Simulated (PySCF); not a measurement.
# One shape, several levels: C2H4S (thiirane)

Aim: a comparison of 4 runs (HF/STO-3G, HF/3-21G, B3LYP/6-31G*, SCS-MP2/aug-cc-pVDZ) of C2H4S (thiirane). Input form: a Python script.

The calculation is run with PySCF 2.14.0.

### 1 The system as given

The species is C2H4S (7 atoms), meant as a singlet with charge 0. As SMILES, `C1CS1`. Geometry: relaxed at PBE0-D4/def2-TZVP.

Bond lengths: C1–C2 1.478 Å, C1–S3 1.802 Å, C2–S3 1.802 Å, C1–H4 1.084 Å, C1–H5 1.084 Å, C2–H6 1.084 Å, C2–H7 1.084 Å. Some angles: C1–C2–S3 65.8°, C2–C1–S3 65.8°, C1–S3–C2 48.4°, C1–C2–H6 118.1°, C1–C2–H7 118.1°, S3–C2–H6 115.4°, S3–C2–H7 115.4°, C2–C1–H4 118.1°, C2–C1–H5 118.1°, S3–C1–H4 115.4°.

### 2 The energy at HF/STO-3G (run 1)

input.xyz

```xyz
7
C2H4S
C     -0.515770     0.123480    -0.520180
C      0.600760    -0.036080     0.435470
S     -0.898110    -0.923600     0.895080
H     -0.448740    -0.388430    -1.473330
H     -1.032050     1.076250    -0.547280
H      0.855300     0.806520     1.068140
H      1.438610    -0.658150     0.142080
```

run.py

```python
from pyscf import gto, scf

mol = gto.Mole()
mol.atom = 'input.xyz'
mol.verbose = 3
mol.max_memory = 1860
mol.charge = 0
mol.basis = 'sto-3g'
mol.build()

mf = scf.RHF(mol)
mf.conv_tol = 1e-10
mf.kernel()
if not mf.converged:
    mf = mf.newton().run(mf.mo_coeff, mf.mo_occ)

e_final = mf.e_tot
print(f'total energy: {e_final:.8f} hartree')
```

Run with:

```bash
$ OMP_NUM_THREADS=1 python run.py
```

What it wrote:

```text
converged SCF energy = -470.274426127962
total energy: -470.27442613 hartree
```

It took 0.5 s on 1 thread of Arm Neoverse V2, shared host; peak memory 0.1 GiB.

### 3 The energy at HF/3-21G (run 2)

job.py

```python
from pyscf import gto, scf

system = gto.M(
    atom='''
C     -0.974664     0.233343    -0.982998
C      1.135272    -0.068181     0.822919
S     -1.697182    -1.745351     1.691456
H     -0.847996    -0.734026    -2.784190
H     -1.950292     2.033818    -1.034209
H      1.616283     1.524102     2.018492
H      2.718579    -1.243723     0.268492
''',
    charge=0,
    spin=0,
    unit='bohr',
    verbose=3,
    max_memory=1860,
    basis='3-21g',
)

mf = scf.RHF(system)
mf.conv_tol = 1e-10
mf.kernel()
if not mf.converged:
    mf = mf.newton().run(mf.mo_coeff, mf.mo_occ)

e_tot = mf.e_tot
print('E = %.10f Eh' % e_tot)
```

Run with:

```bash
$ OMP_NUM_THREADS=1 python job.py
```

What it wrote:

```text
converged SCF energy = -473.148454988754
E = -473.1484549888 Eh
```

Run time: 0.52 s. Hardware: 1 thread of Arm Neoverse V2, shared host; peak memory 0.1 GiB.

### 4 The energy at B3LYP/6-31G(d) (spherical functions) (run 3)

calc.py

```python
# C1CS1
from pyscf import gto, dft

mol = gto.M(
    atom=[
    ('C', (-0.515770, 0.123480, -0.520180)),
    ('C', (0.600760, -0.036080, 0.435470)),
    ('S', (-0.898110, -0.923600, 0.895080)),
    ('H', (-0.448740, -0.388430, -1.473330)),
    ('H', (-1.032050, 1.076250, -0.547280)),
    ('H', (0.855300, 0.806520, 1.068140)),
    ('H', (1.438610, -0.658150, 0.142080)),
],
    charge=0,
    verbose=4,
    basis='6-31g*',
    max_memory=1860,
)

myscf = dft.RKS(mol)
myscf.xc = 'b3lyp'
myscf.grids.level = 5
myscf.conv_tol = 1e-10
myscf.kernel()
if not myscf.converged:
    myscf = myscf.newton().run(myscf.mo_coeff, myscf.mo_occ)

energy = myscf.e_tot
print('Final energy', energy)
```

Run with:

```bash
$ OMP_NUM_THREADS=1 python calc.py
```

What it wrote:

```text
PySCF version 2.14.0

[... 73 lines left out ...]
converged SCF energy = -476.778378314979
Final energy -476.7783783149788
```

Run time: 6.9 s. Hardware: 1 thread of Arm Neoverse V2, shared host; peak memory 0.3 GiB.

### 5 The energy at SCS-MP2/aug-cc-pVDZ (run 4)

calc.py

```python
from pyscf import gto, scf, mp

mol = gto.M(
    atom='''
C     -0.515770     0.123480    -0.520180
C      0.600760    -0.036080     0.435470
S     -0.898110    -0.923600     0.895080
H     -0.448740    -0.388430    -1.473330
H     -1.032050     1.076250    -0.547280
H      0.855300     0.806520     1.068140
H      1.438610    -0.658150     0.142080
''',
    verbose=4,
    spin=0,
    basis='aug-cc-pvdz',
    max_memory=1860,
)

mf = scf.RHF(mol)
mf.conv_tol = 1e-10
mf.kernel()
if not mf.converged:
    mf = mf.newton().run(mf.mo_coeff, mf.mo_occ)

pt = mp.MP2(mf, frozen=7).run()
e_final = mf.e_tot + 1.2 * pt.e_corr_os + pt.e_corr_ss / 3
print('E = %.10f Eh' % e_final)
```

Run with:

```bash
$ OMP_NUM_THREADS=1 python calc.py
```

What it wrote:

```text
PySCF version 2.14.0

[... 63 lines left out ...]
converged SCF energy = -475.57713548025
[... 1 line left out ...]
******** <class 'pyscf.mp.mp2.RMP2'> ********
nocc = 9, nmo = 102
frozen orbitals 7
E(RMP2) = -476.008650542309  E_corr = -0.431515062059308
E(SCS-RMP2) = -476.003126872398  E_corr = -0.425991392148534
E_corr(same-spin) = -0.105953864218425
E_corr(oppo-spin) = -0.325561197840883
E = -476.0031268724 Eh
```

It took 2.7 s on 1 thread of Arm Neoverse V2, shared host; peak memory 0.29 GiB.

### 6 The series

| run | level | integration grid | frozen core orbitals | energy (Eh) | dipole moment (D) of the reference | HOMO energy (eV) | LUMO energy (eV) | wall time |
| --- | --- | --- | --- | --- | --- | --- | --- | --- |
| 1 | HF/STO-3G | – | – | -470.274426 | 0.85 | -6.80 | 9.62 | 0.5 s |
| 2 | HF/3-21G | – | – | -473.148455 | 2.28 | -9.55 | 4.66 | 0.52 s |
| 3 | B3LYP/6-31G* (spherical functions) | 5 | – | -476.778378 | 2.06 | -6.13 | 0.39 | 6.9 s |
| 4 | SCS-MP2/aug-cc-pVDZ | – | 7 | -476.003127 | 2.19 | -9.41 | 1.02 | 2.7 s |

### 7 Results

| quantity | value |
| --- | --- |
| run 4: total energy | -476.00313 Eh |
| run 4: dipole moment (Hartree–Fock density) | 2.19 D |
| run 4: HOMO energy (Hartree–Fock orbitals) | -9.41 eV |
| run 4: LUMO energy (Hartree–Fock orbitals) | 1.02 eV |
| run 4: HOMO–LUMO gap (Hartree–Fock orbitals) | 10.43 eV |
| run 4: correlation energy (7 core orbitals frozen) | -426.0 mEh |

What this shows: Over runs 1, 2, 3 the dipole moment (its size) runs from 0.85 D (HF/STO-3G) to 2.28 D (HF/3-21G). Over runs 1, 2, 3 the HOMO–LUMO gap runs from 6.52 eV (B3LYP/6-31G*) to 16.42 eV (HF/STO-3G). The two ends differ in method and basis. In run 1 the basis is minimal, so the values are rough. All runs together took 11 s, the longest 6.9 s.
